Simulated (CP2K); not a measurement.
# C3H6S ((methylthio)ethene) at GFN1-xTB

What is the energy difference between two shapes of C3H6S ((methylthio)ethene) at GFN1-xTB? 

Program for the calculation: CP2K 2026.2.

## Step 1: Starting point

The species is C3H6S (10 atoms), meant as a singlet with charge 0. SMILES: `C=CSC`. Geometry: relaxed at PBE0-D4/def2-TZVP. This is one conformer, not always the lowest.

Bond lengths: C1–C2 1.328 Å, C2–S3 1.743 Å, S3–C4 1.798 Å, C1–H5 1.083 Å, C1–H6 1.084 Å, C2–H7 1.087 Å, C4–H8 1.090 Å, C4–H9 1.090 Å, C4–H10 1.091 Å. Some angles: C1–C2–S3 124.2°, C2–S3–C4 100.4°, C1–C2–H7 120.7°, S3–C2–H7 115.0°, C2–C1–H5 120.4°, C2–C1–H6 122.0°, S3–C4–H8 111.4°, S3–C4–H9 106.7°, S3–C4–H10 110.9°, H5–C1–H6 117.6°.

## Step 2: Energy and gradient at GFN1-xTB

Input file run.inp:

```
&FORCE_EVAL
   METHOD QUICKSTEP
   &DFT
      &QS
         METHOD XTB
         EPS_DEFAULT 1.0E-10
         &XTB
            GFN_TYPE 1
            CHECK_ATOMIC_CHARGES F
         &END XTB
      &END QS
      &POISSON
         PERIODIC NONE
         POISSON_SOLVER ANALYTIC
      &END POISSON
      &SCF
         SCF_GUESS ATOMIC
         EPS_SCF 1.0E-07
         MAX_SCF 40
         &OT
            MINIMIZER CG
            PRECONDITIONER FULL_ALL
         &END OT
         &OUTER_SCF
            EPS_SCF 1.0E-07
            MAX_SCF 8
         &END OUTER_SCF
      &END SCF
      &PRINT
         &MOMENTS
            PERIODIC F
            REFERENCE COM
            MAX_MOMENT 1
         &END MOMENTS
         &MO_CUBES
            NLUMO 5
            NHOMO -1
            WRITE_CUBE F
         &END MO_CUBES
         &HIRSHFELD OFF
         &END HIRSHFELD
      &END PRINT
   &END DFT
   &SUBSYS
      &CELL
         ABC 19 20.7 18.4
         PERIODIC NONE
      &END CELL
      &COORD
         C     -0.656500     1.908400    -0.637400
         C     -0.509800     0.669100    -0.182300
         S      0.790800     0.154500     0.857600
         C      0.782200    -1.615100     0.538900
         H     -1.531000     2.179900    -1.215600
         H      0.073900     2.684200    -0.437900
         H     -1.252100    -0.094500    -0.401500
         H      1.073700    -1.835800    -0.488100
         H      1.510500    -2.058900     1.217900
         H     -0.198600    -2.043300     0.751300
      &END COORD
      &TOPOLOGY
         &CENTER_COORDINATES
         &END CENTER_COORDINATES
      &END TOPOLOGY
   &END SUBSYS
   &PRINT
      &FORCES ON
      &END FORCES
   &END PRINT
&END FORCE_EVAL
&GLOBAL
   PROJECT_NAME run
   RUN_TYPE ENERGY_FORCE
   PRINT_LEVEL MEDIUM
&END GLOBAL
```

The run is started by

```bash
OMP_NUM_THREADS=1 cp2k.psmp run.inp > run.out
```

Log:

```text
CP2K| version string:                                       CP2K version 2026.2
[...]
 GLOBAL| Method name                                                        CP2K
[...]
 GLOBAL| Run type                                                   ENERGY_FORCE
[...]
                             - Atoms:                                         10
[...]
                             - Spherical basis functions:                     33
[...]
 Number of electrons:                                                         24
[...]
     1 OT CG       0.15E+00    0.0     0.02785485       -13.2200385061 -1.32E+01
[...]
    11 OT CG       0.17E+00    0.0     0.00000004       -13.2330200814 -4.97E-13
  *** SCF run converged in    11 steps ***
[...]
 TB_DIPOLE| Moment [Debye]         -0.14660365      -1.03045763      -0.18202648
 TB_DIPOLE| Derivative [a.u.]       0.00000000       0.00000000       0.00000000
[...]
 ENERGY| Total FORCE_EVAL ( QS ) energy [hartree]            -13.233020081362772
 FORCES| Atomic forces [hartree/bohr]
 FORCES|   Atom     x               y               z               |f|
 FORCES|      1  1.22727356E-03 -1.45131026E-03  1.76670811E-03   2.59494882E-03
 FORCES|      2 -5.23610313E-03 -8.22930851E-04 -1.80313091E-03   5.59868487E-03
 FORCES|      3  6.13510581E-03  6.97769388E-03  2.06228542E-03   9.51739231E-03
 FORCES|      4 -1.13838542E-03 -6.90531183E-03  1.40630935E-03   7.13841431E-03
 FORCES|      5  2.05193222E-03  1.10564436E-03 -2.94166799E-05   2.33103853E-03
 FORCES|      6 -2.43968375E-03 -3.91572922E-04 -3.97539921E-04   2.50268339E-03
 FORCES|      7 -1.44363097E-05  8.24401893E-04 -1.37536313E-03   1.60358056E-03
 FORCES|      8 -1.01696290E-03  9.65260364E-05  7.43587159E-04   1.26350809E-03
 FORCES|      9 -5.69013805E-04  1.06456011E-03 -9.02705543E-04   1.50729633E-03
 FORCES|     10  1.00027373E-03 -4.97700421E-04 -1.47073385E-03   1.84697355E-03
 FORCES| Sum    -1.65015571E-16  2.17057275E-16  4.81602605E-16
 FORCES| Total atomic force                                       5.53430274E-16
[...]
```

Run time: 1.1 s. Hardware: 1 thread of Intel Xeon 6975P-C (Granite Rapids), shared host; peak memory 0.2 GiB.

## Step 3: The distorted shape, same level

Input file gas.inp:

```
&GLOBAL
  PROJECT_NAME gas
  RUN_TYPE ENERGY_FORCE
  PRINT_LEVEL MEDIUM
&END GLOBAL

&FORCE_EVAL
  METHOD QUICKSTEP
  &DFT
    CHARGE 0
    MULTIPLICITY 1
    &QS
      METHOD XTB
      EPS_DEFAULT 1.0E-10
      &XTB
        GFN_TYPE 1
        CHECK_ATOMIC_CHARGES F
      &END XTB
    &END QS
    &POISSON
      PERIODIC NONE
      POISSON_SOLVER ANALYTIC
    &END POISSON
    &SCF
      SCF_GUESS ATOMIC
      EPS_SCF 1.0E-07
      MAX_SCF 40
      &OT ON
        MINIMIZER CG
        PRECONDITIONER FULL_ALL
      &END OT
      &OUTER_SCF
        EPS_SCF 1.0E-07
        MAX_SCF 8
      &END OUTER_SCF
    &END SCF
    &PRINT
      &MOMENTS
        PERIODIC F
        REFERENCE COM
        MAX_MOMENT 1
      &END MOMENTS
      &MO_CUBES
        NLUMO 5
        NHOMO -1
        WRITE_CUBE F
      &END MO_CUBES
      &HIRSHFELD OFF
      &END HIRSHFELD
    &END PRINT
  &END DFT
  ! structure
  &SUBSYS
    &CELL
      ABC [angstrom] 19 20.8 18.4
      PERIODIC NONE
    &END CELL
    &COORD
      C     -0.605420     1.899609    -0.633637
      C     -0.529371     0.610388    -0.156941
      S      0.808382     0.121898     0.877435
      C      0.788108    -1.601492     0.562224
      H     -1.529451     2.194562    -1.195943
      H      0.078801     2.715358    -0.469294
      H     -1.266796    -0.132826    -0.416076
      H      1.075001    -1.853223    -0.489498
      H      1.505671    -2.092956     1.207984
      H     -0.202017    -2.071864     0.779213
    &END COORD
    &TOPOLOGY
      &CENTER_COORDINATES
      &END CENTER_COORDINATES
    &END TOPOLOGY
  &END SUBSYS
  ! extra output
  &PRINT
    &FORCES ON
    &END FORCES
  &END PRINT
&END FORCE_EVAL
```

The run is started by

```bash
OMP_NUM_THREADS=1 cp2k.psmp gas.inp > gas.out
```

Log:

```text
CP2K| version string:                                       CP2K version 2026.2
[...]
 GLOBAL| Method name                                                        CP2K
[...]
 GLOBAL| Run type                                                   ENERGY_FORCE
[...]
                             - Atoms:                                         10
[...]
                             - Spherical basis functions:                     33
[...]
 Number of electrons:                                                         24
[...]
     1 OT CG       0.15E+00    0.0     0.02765884       -13.2133264664 -1.32E+01
[...]
    11 OT CG       0.12E+00    0.0     0.00000007       -13.2258433836 -2.06E-12
  *** SCF run converged in    11 steps ***
[...]
 TB_DIPOLE| Moment [Debye]         -0.12535329      -1.04675398      -0.12987156
 TB_DIPOLE| Derivative [a.u.]       0.00000000       0.00000000       0.00000000
[...]
 ENERGY| Total FORCE_EVAL ( QS ) energy [hartree]            -13.225843383564966
 FORCES| Atomic forces [hartree/bohr]
 FORCES|   Atom     x               y               z               |f|
 FORCES|      1 -2.94781085E-02 -3.99974758E-02  2.58920347E-03   4.97540041E-02
 FORCES|      2  1.33658211E-02  5.40744814E-02 -1.25056504E-02   5.70884052E-02
 FORCES|      3 -4.46162000E-03  2.37654315E-02 -6.57771474E-04   2.41895525E-02
 FORCES|      4 -1.05165219E-02 -3.99949081E-02 -1.61348382E-02   4.43905723E-02
 FORCES|      5  1.87607986E-02 -6.26537783E-03  8.66838597E-03   2.15954495E-02
 FORCES|      6  4.25195529E-03 -4.99870900E-03  4.67450879E-03   8.05712405E-03
 FORCES|      7 -2.22801347E-03 -3.82313190E-04  2.24206614E-04   2.27166811E-03
 FORCES|      8 -5.60609344E-03  4.83172408E-03  1.39086796E-02   1.57551645E-02
 FORCES|      9  4.12781214E-03  1.44731474E-03  3.76110589E-03   5.76883615E-03
 FORCES|     10  1.17839702E-02  7.51983223E-03 -4.52783026E-03   1.46939129E-02
 FORCES| Sum     3.01841885E-16 -1.01394587E-15 -4.96130914E-16
 FORCES| Total atomic force                                       1.16847792E-15
[...]
```

Run time: 1 s. Hardware: 1 thread of Intel Xeon 6975P-C (Granite Rapids), shared host; peak memory 0.2 GiB.

## Step 4: Outcome

At GFN1-xTB:

| quantity | value |
| --- | --- |
| first shape: total energy | -13.23302 Eh |
| first shape: dipole moment (from atomic charges alone) | 1.06 D |
| first shape: HOMO energy | -10.63 eV |
| first shape: dispersion energy | -8.07 kJ/mol |
| first shape: largest force on an atom | 0.489 eV/Å |
| distorted shape: total energy | -13.22584 Eh |
| distorted shape: dipole moment (from atomic charges alone) | 1.06 D |
| distorted shape: HOMO energy | -10.59 eV |
| distorted shape: dispersion energy | -8.06 kJ/mol |
| distorted shape: largest force on an atom | 2.936 eV/Å |
| energy change with the atoms displaced | 0.195 eV |

In words: With the atoms displaced the energy rises by 0.20 eV (4.5 kcal/mol). The first shape isn't relaxed at this level, so the change isn't measured from a minimum. The largest force (first shape) is 0.49 eV/Å: the shape isn't a stationary point for this species at this level. The dipole (first shape) comes from point charges on the atoms alone, without atomic dipoles, so it is partial. The dipole (distorted shape) comes from point charges on the atoms alone, without atomic dipoles, so it is partial.
